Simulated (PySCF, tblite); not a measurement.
# C4H11N: protonation, NMR shifts, part 2 of 3

tblite 0.8.0 and PySCF 2.14.0. Atoms count from 0.

## 8. Harmonic vibrations with GFN2-xTB

What the job is given:

```
{"job": {"kind": "ir", "xc": "GFN2-xTB", "basis": "xTB"}, "charge": 1, "multiplicity": 1}
C     -1.195413     0.873737    -0.977836
C     -0.280183     0.384081     0.142392
C     -0.973368    -0.699107     0.967366
C      1.013056    -0.148241    -0.479392
N      1.969694    -0.584616     0.583722
H     -1.477826     0.052029    -1.630016
H     -2.101093     1.299859    -0.558130
H     -0.708000     1.639660    -1.574453
H     -0.040415     1.234104     0.789616
H     -1.137416    -1.593884     0.371058
H     -0.422220    -0.963494     1.869817
H     -1.946065    -0.341047     1.291195
H      1.491318     0.620422    -1.087258
H      0.789697    -1.007145    -1.114424
H      2.811144    -1.018724     0.186965
H      2.247309     0.221560     1.158041
H      1.484860    -1.263287     1.189624
```

Log:

```text
mode    cm-1     km/mol
  1      89.4      9.01
  2     187.9      4.79
  3     204.8      1.04
  4     233.5      0.50
  5     256.4     19.09
  6     362.0      5.46
  7     427.7      5.24
  8     455.4      5.13
  9     814.3     40.45
 10     841.9     13.36
 11     942.5     20.96
 12     954.3      3.53
 13     961.7     30.32
 14     976.2     10.76
 15     996.2     24.23
 16    1009.6     17.03
 17    1157.7      4.19
 18    1178.9      0.77
 19    1181.4      1.44
 20    1236.0     24.90
 21    1282.1      9.81
 22    1315.4     18.99
 23    1329.4     13.23
 24    1352.6    188.92
 25    1414.7     52.14
 26    1420.4     41.73
 27    1430.5     52.81
 28    1438.4     39.92
 29    1452.3     15.30
 30    1477.6      1.46
 31    1488.9     12.05
 32    1490.6      8.80
 33    1513.9     15.52
 34    2945.9     25.87
 35    3002.3     44.05
 36    3018.2      2.54
 37    3027.0      4.10
 38    3044.2     13.50
 39    3057.1     21.35
 40    3058.6     20.57
 41    3073.6      3.38
 42    3077.6      4.83
 43    3191.5    116.94
 44    3247.6     60.77
 45    3264.3     62.88
ZPE 417.989  H(298)-E 439.246  G(298)-E 339.243 kJ/mol  S 335.41 J/(mol K)
```

Which atoms move in the most intense modes:

| cm⁻¹ | km/mol | atoms |
| --- | --- | --- |
| 1353 | 188.9 | H16 29 %, H14 26 %, H15 18 %, N4 12 % |
| 1415 | 52.1 | H14 23 %, H16 20 %, H15 11 % |
| 1420 | 41.7 | H14 20 %, H6 13 %, H5 13 %, H7 13 % |
| 1430 | 52.8 | H15 17 %, H9 10 %, H5 10 % |
| 3002 | 44.0 | H10 91 % |
| 3192 | 116.9 | H16 92 % |
| 3248 | 60.8 | H15 91 % |
| 3264 | 62.9 | H14 93 % |

## 9. Geometry optimisation at PBE0-D3(BJ)/def2-SVP

This step treats C4H12N+, `CC(C)C[NH3+]`.

The job, as its differences from that of step 8:

```diff
@@ -1,2 +1,2 @@
-{"job": {"kind": "ir", "xc": "GFN2-xTB", "basis": "xTB"}, "charge": 1, "multiplicity": 1}
+{"job": {"xc": "PBE0", "basis": "def2-SVP", "d3": "d3bj", "grid": 1, "kind": "geom"}, "charge": 1, "multiplicity": 1}
 C     -1.195413     0.873737    -0.977836
```

Log:

```text
step   0  E = -213.76219438  max force = 0.011812
step   1  E = -213.76374931  max force = 0.002459
step   2  E = -213.76403660  max force = 0.002584
step   3  E = -213.76413189  max force = 0.001036
step   4  E = -213.76413704  max force = 0.000104
optimisation converged
```

Wall time 31 s (1 thread of Arm Neoverse V1, shared host); peak memory 0.54 GiB.

Relaxation path:

| step | energy from step 0 (eV) | largest force component (eV/Å) |
| --- | --- | --- |
| 0 | 0.0000 | 0.6074 |
| 1 | -0.0423 | 0.1264 |
| 2 | -0.0501 | 0.1329 |
| 3 | -0.0527 | 0.0533 |
| 4 | -0.0529 | 0.0053 |

Distances of close pairs at the start and the end, largest changes first:

| bond | before (Å) | after (Å) | change (Å) |
| --- | --- | --- | --- |
| C0–H5 | 1.086 | 1.101 | +0.015 |
| C2–H9 | 1.088 | 1.102 | +0.014 |
| C2–H10 | 1.090 | 1.104 | +0.014 |
| C0–H7 | 1.086 | 1.100 | +0.014 |
| C0–H6 | 1.085 | 1.099 | +0.013 |
| C2–H11 | 1.086 | 1.099 | +0.013 |
| C1–H8 | 1.095 | 1.107 | +0.012 |
| C3–H13 | 1.091 | 1.101 | +0.009 |

The final coordinates are the input of the step that follows.

| at the end point | value |
| --- | --- |
| point group (found at 0.08 Å tolerance) | C1 |
| rotational constants (GHz, main isotopes) | 7.295, 3.350, 2.553 |

## 10. Harmonic vibrations (C₄H₁₂N+): PBE0-D3(BJ)/def2-SVP

What the job is given:

```
{"job": {"xc": "PBE0", "basis": "def2-SVP", "d3": "d3bj", "grid": 2, "kind": "hessian"}, "charge": 1, "multiplicity": 1}
C     -1.192048     0.841382    -1.024034
C     -0.302942     0.366989     0.121432
C     -0.993497    -0.698584     0.968060
C      1.011555    -0.129600    -0.463149
N      1.971322    -0.554315     0.611950
H     -1.459966     0.007844    -1.692222
H     -2.126255     1.262540    -0.628020
H     -0.703975     1.622202    -1.626009
H     -0.078117     1.242317     0.760499
H     -1.208805    -1.602894     0.375886
H     -0.420366    -0.995517     1.864133
H     -1.953854    -0.320698     1.345755
H      1.521632     0.647133    -1.050177
H      0.858536    -1.008418    -1.107881
H      2.849320    -0.927734     0.230683
H      2.209709     0.231693     1.231250
H      1.552208    -1.282868     1.205702
```

Log:

```text
coarse grid: 12848 points
cycle   1  E = -213.6979763315  dE =  5.008e-01  |g| = 3.598e-01  |ddm| = 3.709e+00
cycle   2  E = -213.6992780655  dE = -1.302e-03  |g| = 3.887e-01  |ddm| = 1.026e+00
cycle   3  E = -213.7382063862  dE = -3.893e-02  |g| = 4.162e-02  |ddm| = 4.183e-01
cycle   4  E = -213.7385266318  dE = -3.202e-04  |g| = 1.595e-02  |ddm| = 4.673e-02
cycle   5  E = -213.7385800615  dE = -5.343e-05  |g| = 4.147e-03  |ddm| = 1.476e-02
cycle   6  E = -213.7385840056  dE = -3.944e-06  |g| = 5.739e-04  |ddm| = 4.496e-03
final grid: 120288 points
cycle   7  E = -213.7640800982  dE = -3.440e-05  |g| = 8.417e-03  |ddm| = 2.833e-02
cycle   8  E = -213.7640751299  dE =  4.968e-06  |g| = 9.625e-03  |ddm| = 1.658e-02
cycle   9  E = -213.7640982891  dE = -2.316e-05  |g| = 3.768e-04  |ddm| = 8.794e-03
cycle  10  E = -213.7640983177  dE = -2.863e-08  |g| = 1.466e-04  |ddm| = 4.926e-04
cycle  11  E = -213.7640983226  dE = -4.880e-09  |g| = 2.370e-05  |ddm| = 1.380e-04
cycle  12  E = -213.7640983227  dE = -1.282e-10  |g| = 5.445e-06  |ddm| = 3.562e-05
cycle  13  E = -213.7640983227  dE = -8.299e-12  |g| = 1.459e-06  |ddm| = 6.516e-06
converged SCF energy = -213.7640983227

mode    cm-1
  1     111.0
  2     209.6
  3     225.1
  4     252.9
  5     258.9
  6     362.1
  7     426.4
  8     460.7
  9     801.5
 10     845.5
 11     925.3
 12     931.8
 13     964.7
 14     989.7
 15     998.1
 16    1043.8
 17    1177.5
 18    1200.6
 19    1213.1
 20    1329.0
 21    1333.8
 22    1364.4
 23    1399.8
 24    1403.8
 25    1419.5
 26    1450.0
 27    1464.2
 28    1471.6
 29    1481.5
 30    1483.1
 31    1492.5
 32    1615.7
 33    1631.6
 34    3039.0
 35    3041.4
 36    3065.1
 37    3103.4
 38    3128.0
 39    3160.1
 40    3170.9
 41    3177.8
 42    3178.1
 43    3421.5
 44    3508.2
 45    3525.9
ZPE 432.200  H(298)-E 453.027  G(298)-E 353.960 kJ/mol  S 332.27 J/(mol K)
```

Run time: 6.6 min. Hardware: 1 thread of Arm Neoverse V1, shared host; peak memory 1.9 GiB.

Zero-point energy 432.20 kJ/mol (xTB gave 417.99).

## 11. Single point (C4H12N+): wB97X-D3(BJ)/def2-TZVP

Geometry: PBE0-D3(BJ)/def2-SVP.

The job, as its differences from that of step 10:

```diff
@@ -1,2 +1,2 @@
-{"job": {"xc": "PBE0", "basis": "def2-SVP", "d3": "d3bj", "grid": 2, "kind": "hessian"}, "charge": 1, "multiplicity": 1}
+{"job": {"kind": "sp", "xc": "wB97X", "basis": "def2-TZVP", "d3": "d3bj", "grid": 2}, "charge": 1, "multiplicity": 1}
 C     -1.192048     0.841382    -1.024034
```

Log:

```text
coarse grid: 12848 points
cycle   1  E = -214.3390888152  dE =  8.230e-01  |g| = 3.787e-01  |ddm| = 2.571e+00
cycle   2  E = -214.3712990237  dE = -3.221e-02  |g| = 2.707e-01  |ddm| = 6.782e-01
cycle   3  E = -214.3857769369  dE = -1.448e-02  |g| = 4.626e-02  |ddm| = 1.548e-01
cycle   4  E = -214.3862505301  dE = -4.736e-04  |g| = 9.564e-03  |ddm| = 6.402e-02
cycle   5  E = -214.3862719411  dE = -2.141e-05  |g| = 4.094e-03  |ddm| = 1.468e-02
cycle   6  E = -214.3862757169  dE = -3.776e-06  |g| = 5.023e-04  |ddm| = 5.015e-03
final grid: 120288 points
cycle   7  E = -214.3669728427  dE = -6.091e-05  |g| = 3.240e-03  |ddm| = 3.696e-02
cycle   8  E = -214.3669745021  dE = -1.659e-06  |g| = 2.067e-03  |ddm| = 5.313e-03
cycle   9  E = -214.3669754009  dE = -8.987e-07  |g| = 2.860e-04  |ddm| = 1.395e-03
cycle  10  E = -214.3669754261  dE = -2.524e-08  |g| = 9.839e-05  |ddm| = 6.175e-04
cycle  11  E = -214.3669754284  dE = -2.251e-09  |g| = 2.693e-05  |ddm| = 1.184e-04
converged SCF energy = -214.3669754284
```

Run time: 14 s. Hardware: 1 thread of Arm Neoverse V1, shared host; peak memory 0.74 GiB.

## 12. Single point (C4H11N): wB97X-D3(BJ)/def2-TZVP in cyclohexane

Geometry: PBE0-D3(BJ)/def2-SVP.

What the job is given:

```
{"job": {"kind": "sp", "xc": "wB97X", "basis": "def2-TZVP", "d3": "d3bj", "grid": 2, "solvent": "cyclohexane"}, "charge": 0, "multiplicity": 1}
C     -1.187704     0.873488    -0.993636
C     -0.292514     0.363328     0.127906
C     -0.991209    -0.692070     0.975032
C      1.032551    -0.155464    -0.430929
N      1.946190    -0.544778     0.624561
H     -1.452562     0.056566    -1.685900
H     -2.127715     1.287449    -0.597677
H     -0.694243     1.662902    -1.582632
H     -0.050033     1.222212     0.784445
H     -1.317384    -1.537898     0.346162
H     -0.305718    -1.087116     1.737645
H     -1.883805    -0.282558     1.473017
H      1.441311     0.610877    -1.125529
H      0.823161    -1.045618    -1.051401
H      2.773645    -0.993912     0.240597
H      2.272628     0.277466     1.129384
```

Log:

```text
final grid: 114920 points
cycle   1  E = -214.0008181333  dE = -8.811e-05  |g| = 5.521e-03  |ddm| = 5.820e-02
cycle   2  E = -214.0008254843  dE = -7.351e-06  |g| = 4.057e-03  |ddm| = 1.343e-02
cycle   3  E = -214.0008289501  dE = -3.466e-06  |g| = 8.346e-04  |ddm| = 3.371e-03
cycle   4  E = -214.0008293211  dE = -3.710e-07  |g| = 2.628e-04  |ddm| = 3.013e-03
cycle   5  E = -214.0008293760  dE = -5.484e-08  |g| = 8.380e-05  |ddm| = 1.389e-03
cycle   6  E = -214.0008293796  dE = -3.607e-09  |g| = 2.922e-05  |ddm| = 2.623e-04
converged SCF energy = -214.0008293796
```

Run time: 12 s. Hardware: 1 thread of Arm Neoverse V1, shared host; peak memory 0.88 GiB.

## 13. Single point (C4H12N+): wB97X-D3(BJ)/def2-TZVP in cyclohexane

Geometry: PBE0-D3(BJ)/def2-SVP.

What the job is given:

```
{"job": {"kind": "sp", "xc": "wB97X", "basis": "def2-TZVP", "d3": "d3bj", "grid": 2, "solvent": "cyclohexane"}, "charge": 1, "multiplicity": 1}
C     -1.192048     0.841382    -1.024034
C     -0.302942     0.366989     0.121432
C     -0.993497    -0.698584     0.968060
C      1.011555    -0.129600    -0.463149
N      1.971322    -0.554315     0.611950
H     -1.459966     0.007844    -1.692222
H     -2.126255     1.262540    -0.628020
H     -0.703975     1.622202    -1.626009
H     -0.078117     1.242317     0.760499
H     -1.208805    -1.602894     0.375886
H     -0.420366    -0.995517     1.864133
H     -1.953854    -0.320698     1.345755
H      1.521632     0.647133    -1.050177
H      0.858536    -1.008418    -1.107881
H      2.849320    -0.927734     0.230683
H      2.209709     0.231693     1.231250
H      1.552208    -1.282868     1.205702
```

Log:

```text
final grid: 120288 points
cycle   1  E = -214.4200443301  dE = -6.308e-04  |g| = 1.057e-02  |ddm| = 1.474e-01
cycle   2  E = -214.4200820061  dE = -3.768e-05  |g| = 6.336e-03  |ddm| = 3.010e-02
cycle   3  E = -214.4200911660  dE = -9.160e-06  |g| = 1.647e-03  |ddm| = 6.864e-03
cycle   4  E = -214.4200922683  dE = -1.102e-06  |g| = 4.011e-04  |ddm| = 4.803e-03
cycle   5  E = -214.4200923209  dE = -5.261e-08  |g| = 1.413e-04  |ddm| = 1.024e-03
cycle   6  E = -214.4200923256  dE = -4.639e-09  |g| = 2.631e-05  |ddm| = 1.853e-04
converged SCF energy = -214.4200923256
```

Run time: 13 s. Hardware: 1 thread of Arm Neoverse V1, shared host; peak memory 0.91 GiB.

## 14. Protonation: wB97X-D3(BJ)/def2-TZVP

This step combines the energies above: geometries from PBE0-D3(BJ)/def2-SVP, zero-point and thermal terms from PBE0-D3(BJ)/def2-SVP.

What the job is given:

```
{"job": {"kind": "pa", "geom": {"xc": "PBE0", "basis": "def2-SVP", "d3": "d3bj", "grid": 1}, "hess": 1, "level": {"xc": "wB97X", "basis": "def2-TZVP", "d3": "d3bj", "solvents": ["cyclohexane"]}}, "charge": 0, "multiplicity": 1}
C     -1.187704     0.873488    -0.993636
C     -0.292514     0.363328     0.127906
C     -0.991209    -0.692070     0.975032
C      1.032551    -0.155464    -0.430929
N      1.946190    -0.544778     0.624561
H     -1.452562     0.056566    -1.685900
H     -2.127715     1.287449    -0.597677
H     -0.694243     1.662902    -1.582632
H     -0.050033     1.222212     0.784445
H     -1.317384    -1.537898     0.346162
H     -0.305718    -1.087116     1.737645
H     -1.883805    -0.282558     1.473017
H      1.441311     0.610877    -1.125529
H      0.823161    -1.045618    -1.051401
H      2.773645    -0.993912     0.240597
H      2.272628     0.277466     1.129384
```

Output (the driver's rows laid out field by field):

```text
protonation site by site, wB97X-D3(BJ)/def2-TZVP // PBE0-D3(BJ)/def2-SVP

row 1
  formula                 C4H12N
  charge                  1
  multiplicity            1
  smiles                  CC(C)C[NH3+]
  kept                    yes
  pieces                  1
  point_group             C1
  atom                    4
  element                 N
  electronic              967.1
  enthalpy                933.89
  free_energy             902.48
  solution                cyclohexane 1036.16
  share_gas               1.0
  share_solution          cyclohexane 1.0
```

It took 14 min on 1 thread of Arm Neoverse V1, shared host; peak memory 0.91 GiB.

Energy given off on adding a proton (kJ/mol, gas phase, 298 K for the thermal columns):

| site | product | electronic | enthalpy | free energy |
| --- | --- | --- | --- | --- |
| N4 | CC(C)C[NH3+] | 967.1 | 933.9 | 902.5 |

Free energies in a continuum (kJ/mol, same sign; the bare proton is left unsolvated, so these are no solution acidities or basicities): cyclohexane: N4 1036.2.

(Part 2 of 3 ends here.)
